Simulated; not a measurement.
Born–Oppenheimer molecular dynamics of H3P + N2 (6 atoms, charge 0, multiplicity 1). It starts from a relaxed structure.

These are results of RKS PBE/STO-3G, not measurements.

| Property | Result |
| --- | --- |
| ensemble | NVT, Langevin thermostat |
| time step | 0.5 fs |
| steps asked | 266 |
| set temperature | 300 K |
| friction | 0.01 /fs |
| masses | H 2.014 u |
| seed | 563204 |

Frames 10 fs apart, positions in Å.

Velocities at 0.0 fs (Å/ps):

```
N -2.00 -1.92 -8.01
N -1.99 -1.58 4.07
P 2.35 2.51 0.79
H -17.19 3.00 21.51
H 3.31 -9.44 -6.86
H 5.56 -7.79 0.58
```

```xyz
6
Properties=species:S:1:pos:R:3 time_fs=0.0 energy_less_start_eV=0.000 T=250
N -0.448 0.533 -2.950
N 0.295 0.152 -2.093
P -0.242 0.131 1.704
H -0.514 -1.218 1.351
H 1.157 -0.113 1.653
H -0.248 0.514 0.335
6
Properties=species:S:1:pos:R:3 time_fs=10.0 energy_less_start_eV=0.033 T=147
N -0.436 0.499 -2.997
N 0.255 0.162 -2.102
P -0.212 0.156 1.714
H -0.658 -1.197 1.547
H 1.155 -0.199 1.626
H -0.201 0.401 0.314
6
Properties=species:S:1:pos:R:3 time_fs=20.0 energy_less_start_eV=0.024 T=114
N -0.453 0.474 -3.048
N 0.228 0.149 -2.102
P -0.190 0.177 1.727
H -0.719 -1.120 1.621
H 1.162 -0.299 1.672
H -0.214 0.294 0.313
6
Properties=species:S:1:pos:R:3 time_fs=30.0 energy_less_start_eV=0.033 T=145
N -0.460 0.443 -3.057
N 0.195 0.145 -2.117
P -0.166 0.191 1.720
H -0.721 -1.113 1.726
H 1.098 -0.419 1.632
H -0.261 0.220 0.281
6
Properties=species:S:1:pos:R:3 time_fs=40.0 energy_less_start_eV=0.046 T=151
N -0.478 0.421 -3.082
N 0.151 0.129 -2.111
P -0.151 0.197 1.707
H -0.767 -1.101 1.897
H 1.132 -0.470 1.594
H -0.316 0.154 0.325
6
Properties=species:S:1:pos:R:3 time_fs=50.0 energy_less_start_eV=0.081 T=204
N -0.485 0.385 -3.104
N 0.103 0.111 -2.088
P -0.126 0.196 1.721
H -0.804 -0.981 1.995
H 1.112 -0.434 1.558
H -0.479 0.071 0.301
6
Properties=species:S:1:pos:R:3 time_fs=60.0 energy_less_start_eV=0.072 T=268
N -0.475 0.320 -3.114
N 0.059 0.094 -2.083
P -0.114 0.217 1.741
H -0.762 -1.010 2.182
H 1.092 -0.526 1.461
H -0.546 0.021 0.452
6
Properties=species:S:1:pos:R:3 time_fs=70.0 energy_less_start_eV=0.073 T=252
N -0.460 0.246 -3.148
N 0.040 0.074 -2.062
P -0.092 0.232 1.777
H -0.651 -0.925 2.350
H 1.050 -0.553 1.379
H -0.630 -0.047 0.453
6
Properties=species:S:1:pos:R:3 time_fs=80.0 energy_less_start_eV=0.063 T=249
N -0.438 0.173 -3.167
N 0.017 0.069 -2.073
P -0.049 0.245 1.800
H -0.664 -0.893 2.432
H 1.041 -0.466 1.364
H -0.734 -0.072 0.601
6
Properties=species:S:1:pos:R:3 time_fs=90.0 energy_less_start_eV=0.050 T=341
N -0.437 0.085 -3.187
N -0.012 0.069 -2.075
P -0.027 0.270 1.831
H -0.597 -0.874 2.478
H 1.115 -0.517 1.385
H -0.828 0.011 0.686
6
Properties=species:S:1:pos:R:3 time_fs=100.0 energy_less_start_eV=0.097 T=289
N -0.414 -0.004 -3.197
N -0.031 0.089 -2.049
P -0.020 0.285 1.879
H -0.484 -0.873 2.545
H 1.006 -0.506 1.351
H -0.794 0.122 0.665
6
Properties=species:S:1:pos:R:3 time_fs=110.0 energy_less_start_eV=0.115 T=261
N -0.377 -0.073 -3.182
N -0.063 0.119 -2.065
P -0.009 0.301 1.925
H -0.559 -0.886 2.557
H 1.037 -0.397 1.267
H -0.747 0.045 0.786
```

Of the whole run (133 fs, mean temperature of the second half 250 K): The mean temperature of the second half is 17 % below the set value. A run of 0.13 ps of so small a system gives no equilibrium averages. Limits of this set-up: minimal basis.

The run took 98 s on 1 thread of Arm Neoverse V2 (shared host), peak memory 0.18 GiB.
